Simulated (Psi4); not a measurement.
**TPSS/cc-pVTZ (sweep point 3) run of SiH2 (SMILES [SiH2])**

Aim: the vertical ionisation energy of SiH2 at TPSS/cc-pVTZ (sweep point 3), from 2 runs. Input form: a Python script.

Program for the calculation: Psi4 1.11.

4 further runs of the same task are left out: 4 set aside as unsound or not needed.

## 1. The molecule

SiH2: 3 atoms, total charge 0, spin state singlet. As SMILES, `[SiH2]`. The shape is that of a PBE0-D4/def2-TZVP optimisation.

Bond lengths: Si1–H2 1.525 Å, Si1–H3 1.525 Å. Angles: H2–Si1–H3 91.2°.

## 2. The energy at TPSS/cc-pVTZ (sweep point 3)

The input, calc.py:

```python
import psi4

psi4.set_memory('1600 MB')
psi4.set_num_threads(1)
psi4.set_output_file('h2si.out', False)

mol = psi4.geometry("""
Si    -0.491200     0.468600    -0.213600
H      0.840300     0.578600     0.522500
H     -0.349100    -1.047200    -0.308900
units angstrom
symmetry c1
""")

psi4.set_options({
    'basis': 'cc-pVTZ',
    'reference': 'rks',
    'puream': True,
    'scf_type': 'pk',
    'dft_radial_points': 35,
    'dft_spherical_points': 110,
})

e, wfn = psi4.energy('TPSS', molecule=mol, return_wfn=True)
print(f'TPSS energy: {e:.10f} Eh')
```

On the command line:

```console
$ python calc.py
```

h2si.out:

```text
[...]
  Running in c1 symmetry.
[...]
  Nuclear repulsion =    9.956246036569164
[...]
  Multiplicity = 1
[...]
  Nalpha       = 8
  Nbeta        = 8
[...]
    Number of basis functions: 62
[...]
   @RKS iter   1:  -290.60891377897121   -3.09860e-01   4.24417e-03 ADIIS/DIIS
[...]
   @RKS iter   6:  -290.64361247135338   -4.57308e-07   5.56434e-07 DIIS
[...]
    Orbital Energies [Eh]
    ---------------------
    Doubly Occupied:
       1A    -65.718969     2A     -5.136638     3A     -3.518466
       4A     -3.507498     5A     -3.504167     6A     -0.469015
       7A     -0.299761     8A     -0.219261
[...]
  @RKS Final Energy:  -290.64361247135338
   => Energetics <=
    Nuclear Repulsion Energy =              9.9562460365691638
    One-Electron Energy =                -421.7370513631722133
    Two-Electron Energy =                 142.7279989812786880
    DFT Exchange-Correlation Energy =     -21.5908061260289870
    Empirical Dispersion Energy =           0.0000000000000000
    VV10 Nonlocal Energy =                  0.0000000000000000
    Total Energy =                       -290.6436124713533786
[...]
 Multipole Moments:
 ------------------------------------------------------------------------------------
     Multipole            Electronic (a.u.)      Nuclear  (a.u.)        Total (a.u.)
 ------------------------------------------------------------------------------------
 L = 1.  Multiply by 2.5417464519 to convert [e a0] to [Debye]
 Dipole X            :         -1.3369124            1.3986185            0.0617060
 Dipole Y            :          1.1799882           -1.2344223           -0.0544341
 Dipole Z            :          0.0000000            0.0000000            0.0000000
 Magnitude           :                                                    0.0822843
[...]
```

The script printed:

```text
TPSS energy: -290.6436124714 Eh
```

Run time: 2.6 s. Hardware: 1 thread of Intel Xeon Platinum 8375C at 2.90GHz (Ice Lake), shared host; peak memory 0.48 GiB.

## 3. The doublet cation

The input, job.py:

```python
import psi4

psi4.set_memory(1600000000)
psi4.set_num_threads(1)
psi4.core.set_output_file('run.log', False)

molecule = psi4.geometry("""
1 2
Si    -0.491200     0.468600    -0.213600
H      0.840300     0.578600     0.522500
H     -0.349100    -1.047200    -0.308900
symmetry c1
""")

psi4.set_options({
    'basis': 'cc-pVTZ',
    'reference': 'uks',
    'puream': True,
    'scf_type': 'pk',
    'dft_radial_points': 35,
    'dft_spherical_points': 110,
    'maxiter': 150,
})

E = psi4.energy("tpss")
print('E =', round(E, 9))
for k, v in sorted(psi4.core.scalar_variables().items()):
    print(f'{k:45s} {v:18.10f}')
```

On the command line:

```console
$ python job.py
```

run.log:

```text
[...]
  Running in c1 symmetry.
[...]
  Nuclear repulsion =    9.956246036569164
[...]
  Multiplicity = 2
[...]
  Nalpha       = 8
  Nbeta        = 7
[...]
    Number of basis functions: 62
[...]
   @UKS iter   1:  -290.27499006245489    2.40636e-02   3.33293e-03 ADIIS/DIIS
[...]
   @UKS iter   8:  -290.30021286400734   -1.25827e-08   1.03546e-07 DIIS
[...]
   @S^2 Observed:                7.536572735E-01
[...]
    Orbital Energies [Eh]
    ---------------------
    Alpha Occupied:
       1A    -66.070274     2A     -5.482940     3A     -3.864633
       4A     -3.856016     5A     -3.850520     6A     -0.773213
       7A     -0.585869     8A     -0.548013
    Alpha Virtual:
       9A     -0.425456    10A     -0.270072    11A     -0.196788
      12A     -0.100685    13A     -0.093271    14A     -0.086120
      15A     -0.080141    16A     -0.030559    17A     -0.025048
      18A      0.001481    19A      0.069215    20A      0.123394
      21A      0.159215    22A      0.221361    23A      0.439658
      24A      0.486367    25A      0.502619    26A      0.527348
[...]
  @UKS Final Energy:  -290.30021286400734
   => Energetics <=
    Nuclear Repulsion Energy =              9.9562460365691638
    One-Electron Energy =                -416.5243408998729819
    Two-Electron Energy =                 137.5990139032123807
    DFT Exchange-Correlation Energy =     -21.3311319039158818
    Empirical Dispersion Energy =           0.0000000000000000
    VV10 Nonlocal Energy =                  0.0000000000000000
    Total Energy =                       -290.3002128640073352
[...]
 Multipole Moments:
 ------------------------------------------------------------------------------------
     Multipole            Electronic (a.u.)      Nuclear  (a.u.)        Total (a.u.)
 ------------------------------------------------------------------------------------
 L = 1.  Multiply by 2.5417464519 to convert [e a0] to [Debye]
 Dipole X            :         -1.4540330            1.3986185           -0.0554145
 Dipole Y            :          1.2833347           -1.2344223            0.0489124
 Dipole Z            :         -0.0000000            0.0000000           -0.0000000
 Magnitude           :                                                    0.0739134
[...]
```

On the terminal:

```text
E = -290.300212864
CURRENT ENERGY                                   -290.3002128640
CURRENT REFERENCE ENERGY                         -290.3002128640
DD SOLVATION ENERGY                                 0.0000000000
DFT FUNCTIONAL TOTAL ENERGY                      -290.3002128640
DFT TOTAL ENERGY                                 -290.3002128640
DFT VV10 ENERGY                                     0.0000000000
DFT XC ENERGY                                     -21.3311319039
GRID ELECTRONS ALPHA                                7.9997400255
GRID ELECTRONS BETA                                 6.9998008056
GRID ELECTRONS TOTAL                               14.9995408311
NUCLEAR REPULSION ENERGY                            9.9562460366
ONE-ELECTRON ENERGY                              -416.5243408999
PCM POLARIZATION ENERGY                             0.0000000000
PE ENERGY                                           0.0000000000
SCF ITERATION ENERGY                             -290.3002128640
SCF ITERATIONS                                      8.0000000000
SCF TOTAL ENERGY                                 -290.3002128640
TWO-ELECTRON ENERGY                               137.5990139032
XC GRID RADIAL POINTS                              35.0000000000
XC GRID SPHERICAL POINTS                          110.0000000000
XC GRID TOTAL POINTS                            11318.0000000000
```

Wall time 3.3 s (1 thread of Intel Xeon Platinum 8375C at 2.90GHz (Ice Lake), shared host); peak memory 0.47 GiB.

## 4. What came out

At TPSS/cc-pVTZ (sweep point 3):

| quantity | value |
| --- | --- |
| singlet SiH2: total energy | -290.64361 Eh |
| singlet SiH2: dipole moment | 0.21 D |
| singlet SiH2: HOMO energy | -5.97 eV |
| singlet SiH2: LUMO energy | -3.88 eV |
| singlet SiH2: HOMO–LUMO gap | 2.08 eV |
| doublet cation: total energy | -290.30021 Eh |
| doublet cation: HOMO energy (highest over α and β) | -14.91 eV |
| doublet cation: LUMO energy (lowest over α and β) | -12.70 eV |
| doublet cation: ⟨S²⟩ | 0.754 |
| vertical ionisation energy (to the doublet cation) | 9.344 eV |

What this shows: The vertical ionisation energy comes to 9.34 eV (215 kcal/mol). The negative HOMO energy of the first species, 5.97 eV, lies 3.38 eV below that difference.
